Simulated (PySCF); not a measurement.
**BH3O− (SMILES [BH2-]O) at NEVPT2(3,3)/STO-3G**

What is the energy change on altering one bond length of BH3O− at NEVPT2(3,3)/STO-3G? Input form: a Python script.

Program for the calculation: PySCF 2.14.0.

8 further runs of the same task are left out: 8 set aside as unsound or not needed.

## Step 1: The structure to begin with

BH3O− has 5 atoms, charge -1, and is taken as a doublet. SMILES: `[BH2-]O`. Geometry: relaxed at GFN2-xTB.

Bond lengths: B1–O2 1.527 Å, B1–H3 1.267 Å, B1–H4 1.267 Å, O2–H5 0.963 Å. Angles: B1–O2–H5 108.2°, O2–B1–H3 111.7°, O2–B1–H4 111.8°, H3–B1–H4 109.5°.

## Step 2: The energy at NEVPT2(3,3)/STO-3G

Contents of calc.py:

```python
import numpy
from pyscf import gto, scf, mp, mcscf, mrpt

molecule = gto.M(
    atom=[
    ('B', (-0.558550, -0.234200, 0.180320)),
    ('O', (0.255120, 1.054670, 0.280220)),
    ('H', (0.033680, -1.207330, 0.735040)),
    ('H', (-0.823360, -0.530130, -1.022660)),
    ('H', (1.093110, 0.916990, -0.172930)),
],
    verbose=3,
    max_memory=1860,
    charge=-1,
    basis='sto-3g',
    spin=1,
)

mf = scf.ROHF(molecule)
mf.conv_tol = 1e-10
mf.kernel()
if not mf.converged:
    mf = mf.newton().run(mf.mo_coeff, mf.mo_occ)

pt = mp.MP2(scf.addons.convert_to_uhf(mf)).run()
noons, natorbs = mcscf.addons.make_natural_orbitals(pt)
print('natural occupations', numpy.round(noons[:40], 4))
cas = mcscf.CASSCF(mf, 3, 3)
cas.fix_spin_(ss=0.75)
cas.natorb = True
cas.kernel(natorbs)
e_pt2 = mrpt.NEVPT(cas).kernel()
e_final = cas.e_tot + e_pt2
print('E(%s) = %.9f' % ('NEVPT2', e_final))
```

Launch:

```sh
$ OMP_NUM_THREADS=1 python calc.py
```

What it wrote:

```text
converged SCF energy = -99.7334145434689
E(UMP2) = -99.7970327248587  E_corr = -0.0636181813898319
E(SCS-UMP2) = -99.8048594415893  E_corr = -0.0714448981204486
natural occupations [2.     1.9999 1.9983 1.9976 1.9918 1.9893 1.9876 1.9853 1.0003 0.0154
 0.0143 0.0105 0.0096]
CASSCF energy = -99.7547515590023
CASCI E = -99.7547515590023  E(CI) = -1.78226918652889  S^2 = 0.7500000
Sr    (-1)',   E = -0.00023384610950
Si    (+1)',   E = -0.00028408821907
Sijrs (0)  ,   E = -0.03413450061049
Sijr  (+1) ,   E = -0.00236699881683
Srsi  (-1) ,   E = -0.00183649703133
Srs   (-2) ,   E = -0.00007582062645
Sij   (+2) ,   E = -0.00130520671773
Sir   (0)' ,   E = -0.00893601807818
Nevpt2 Energy = -0.049172976209594
E(NEVPT2) = -99.803924535
```

Run time: 0.7 s. Hardware: 1 thread of Intel Xeon 6975P-C (Granite Rapids), shared host; peak memory 0.12 GiB.

## Step 3: The distorted shape at the same level

Contents of run.py:

```python
import numpy
from pyscf import gto, scf, mp, mcscf, mrpt

molecule = gto.M(
    atom='''
B       -1.269214       0.933537      -0.485333
O       -0.455544       2.222407      -0.385433
H        0.033680      -1.207330       0.735040
H       -1.534024       0.637607      -1.688313
H        0.382446       2.084727      -0.838583
''',
    spin=1,
    max_memory=1860,
    basis='sto-3g',
    charge=-1,
    verbose=4,
)

calc0 = scf.ROHF(molecule)
calc0.conv_tol = 1e-10
calc0.kernel()
if not calc0.converged:
    calc0 = calc0.newton().run(calc0.mo_coeff, calc0.mo_occ)

pt = mp.MP2(scf.addons.convert_to_uhf(calc0)).run()
noons, natorbs = mcscf.addons.make_natural_orbitals(pt)
print('natural occupations', numpy.round(noons[:40], 4))
cas = mcscf.CASSCF(calc0, 3, 3)
cas.fix_spin_(ss=0.75)
cas.natorb = True
cas.kernel(natorbs)
e_pt2 = mrpt.NEVPT(cas).kernel()
e_tot = cas.e_tot + e_pt2
print('E(%s) = %.9f' % ('NEVPT2', e_tot))
```

Launch:

```sh
$ OMP_NUM_THREADS=1 python run.py
```

What it wrote:

```text
PySCF version 2.14.0

[INPUT] num. atoms = 5
[INPUT] num. electrons = 17
[INPUT] charge = -1
[INPUT] spin (= nelec alpha-beta = 2S) = 1
[INPUT] symmetry False subgroup None
[INPUT] Mole.unit = angstrom
[INPUT] Symbol           X                Y                Z      unit          X                Y                Z       unit  Magmom
[INPUT]  1 B     -1.269214000000   0.933537000000  -0.485333000000 AA   -2.398466853464   1.764129257148  -0.917146449214 Bohr   0.0
[INPUT]  2 O     -0.455544000000   2.222407000000  -0.385433000000 AA   -0.860853397689   4.199740567316  -0.728362809369 Bohr   0.0
[INPUT]  3 H      0.033680000000  -1.207330000000   0.735040000000 AA    0.063645975875  -2.281523041971   1.389024290600 Bohr   0.0
[INPUT]  4 H     -1.534024000000   0.637607000000  -1.688313000000 AA   -2.898885228510   1.204902605106  -3.190449182543 Bohr   0.0
[INPUT]  5 H      0.382446000000   2.084727000000  -0.838583000000 AA    0.722718197435   3.939563074486  -1.584692202716 Bohr   0.0

nuclear repulsion = 26.0834674971284
number of shells = 9
number of NR pGTOs = 39
number of NR cGTOs = 13
basis = sto-3g
ecp = {}

******** <class 'pyscf.scf.rohf.ROHF'> ********
method = ROHF
initial guess = minao
damping factor = 0
level_shift factor = 0
DIIS = <class 'pyscf.scf.diis.CDIIS'>
diis_start_cycle = 1
diis_space = 8
diis_damp = 0
SCF conv_tol = 1e-10
SCF conv_tol_grad = None
SCF max_cycles = 50
direct_scf = True
direct_scf_tol = 1e-13
num. doubly occ = 8  num. singly occ = 1
Set gradient conv threshold to 1e-05
init E= -99.3400836634395
  HOMO = -0.00054540005800563  LUMO = 0.180218655833726  gap/eV = 4.91884
[... 55 lines left out ...]
converged SCF energy = -99.4979072648043
[... 32 lines left out ...]
sorting_mo_energy = False
[... 20 lines left out ...]
1-step CASSCF converged in   3 macro ( 30 JK   9 micro) steps
CASSCF canonicalization
Natural occ [1.63035435 1.01621468 0.35343097]
Natural orbital (expansion on meta-Lowdin AOs) in CAS space
               #1        #2        #3
0 B 1s          -0.00556  -0.00936  -0.00522
0 B 2s           0.32492   0.49033   0.24260
0 B 2px          0.20950  -0.63921   0.51271
[... 9 lines of this table left out ...]
4 H 1s           0.00258   0.11093  -0.04991
<CAS-nat-orb|mo-hf>  8      8        0.94566905
<CAS-nat-orb|mo-hf>  9      9        0.90674700
<CAS-nat-orb|mo-hf>  10     10       0.89776916
CASSCF energy = -99.5522007432493
CASCI E = -99.5522007432493  E(CI) = -0.934285421634641  S^2 = 0.7500000

******** <class 'pyscf.mrpt.nevpt2.NEVPT'> ********
NEVPT2 (2e+1e, 3o), ncore = 7, nvir = 3
root = 0
Natural occ [1.63035435 1.01621468 0.35343097]
Natural orbital (expansion on meta-Lowdin AOs) in CAS space
               #1        #2        #3
0 B 1s          -0.00556  -0.00936  -0.00522
0 B 2s           0.32492   0.49033   0.24260
0 B 2px          0.20950  -0.63921   0.51271
[... 9 lines of this table left out ...]
4 H 1s           0.00258   0.11093  -0.04991
<CAS-nat-orb|mo-hf>  8      8        0.94566905
<CAS-nat-orb|mo-hf>  9      9        0.90674700
<CAS-nat-orb|mo-hf>  10     10       0.89776916
Sr    (-1)',   E = -0.00015982145726
Si    (+1)',   E = -0.00032895718383
Sijrs (0)  ,   E = -0.04186784606803
Sijr  (+1) ,   E = -0.00758314355808
Srsi  (-1) ,   E = -0.00207015736747
Srs   (-2) ,   E = -0.00022579951937
Sij   (+2) ,   E = -0.00066739374176
Sir   (0)' ,   E = -0.00419162999620
Nevpt2 Energy = -0.057094748892008
E(NEVPT2) = -99.609295492
```

Wall time 1 s (1 thread of Intel Xeon 6975P-C (Granite Rapids), shared host); peak memory 0.12 GiB.

## Step 4: Outcome

At NEVPT2(3,3)/STO-3G:

```
                                                         quantity         value
                                        first shape: total energy  -99.80392 Eh
                                    distorted shape: total energy  -99.60930 Eh
energy change with the B1–H3 bond stretched from 1.267 to 2.787 Å      5.296 eV
```

In words: With the B1–H3 bond stretched from 1.267 to 2.787 Å the energy rises by 5.30 eV (122 kcal/mol). The first shape isn't relaxed at this level, so the change isn't measured from a minimum. The minimal basis adds a large error of its own. The HOMO (first shape) lies at positive energy, 10.81 eV: the electron is unbound at this level or held by a compact basis; values depend on the basis. The HOMO (distorted shape) lies at positive energy, 7.23 eV: the electron is unbound at this level or held by a compact basis; values depend on the basis.
